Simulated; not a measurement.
This script for the program's Python interface starts 3 runs on LiP (charge +1). What input does the engine get in each?

The script, `basis.py`:
```python
"""Basis-set convergence for LiP(+)."""

import dft

molecule = (
    dft.Crystal.molecule()
    .atom("Li", (0.0, 0.0, 0.0))
    .atom("P", (0.0, 0.0, 2.45))
)

model = molecule.calculation().correlation("MP2").charge(1)

energies = {}
for basis in ["cc-pVDZ", "cc-pVTZ", "cc-pVQZ"]:
    data = model.basis(gaussian=basis).run().report
    size = data["n_frozen"] + data["n_occupied"][0] + data["n_virtual"][0]
    energies[basis] = (data["reference_energy_ev"] / 27.211386246, data["free_energy_ev"] / 27.211386246)
    print(f"{basis:14s} {size:4d} orbitals  reference {energies[basis][0]:14.6f} Ha  total {energies[basis][1]:14.6f} Ha")

# correlation energy at the basis limit from E(X) = E + A / X^3
small, large = (energies[b][1] - energies[b][0] for b in ("cc-pVTZ", "cc-pVQZ"))
limit = (4 ** 3 * large - 3 ** 3 * small) / (4 ** 3 - 3 ** 3)
print(f"correlation energy: {small:.6f} and {large:.6f} Ha, extrapolated {limit:.6f} Ha")
print(f"share caught by the larger set: {100 * large / limit:.1f} %")
```

Run 1:
```yaml
crystal:
  periodic: [false, false, false]
  atoms:
    - { symbol: Li, position_ang: [0.0, 0.0, 0.0] }
    - { symbol: P, position_ang: [0.0, 0.0, 2.45] }
basis:
  gaussian:
    orbitals: cc-pVDZ
total_charge: 1.0
correlation:
  method: mp2
```

Run 2, against run 1:
```diff
-    orbitals: cc-pVDZ
+    orbitals: cc-pVTZ
```

Run 3, against run 1:
```diff
-    orbitals: cc-pVDZ
+    orbitals: cc-pVQZ
```

```console
$ python basis.py
cc-pVDZ          32 orbitals  reference    -347.891302 Ha  total    -347.964820 Ha
cc-pVTZ          64 orbitals  reference    -347.901430 Ha  total    -348.009008 Ha
cc-pVQZ         114 orbitals  reference    -347.904168 Ha  total    -348.023806 Ha
correlation energy: -0.107578 and -0.119638 Ha, extrapolated -0.128439 Ha
share caught by the larger set: 93.1 %
```

What to keep in mind:
- The input holds a mistake (an open-shell molecule is run without spin), so what it prints is no property of LiP.
- The geometry is a force-field or estimated start, not a minimum of this method, and the last set is no limit. Much of the fall in a total is atomic energy, which cancels in bond and reaction energies.
- Inner cores stay frozen; the shell under the valence of alkali and alkaline-earth atoms is correlated with it.
- For Al to Cl the sets with a tight d function, cc-pV(X+d)Z, are usual.
- The spin state was assumed, and another may lie lower.
- An extrapolation from small basis sets is rough.
- It ran for 4.6 s on 1 thread of Arm Neoverse V2, on a shared host, peak memory 0.22 GiB.
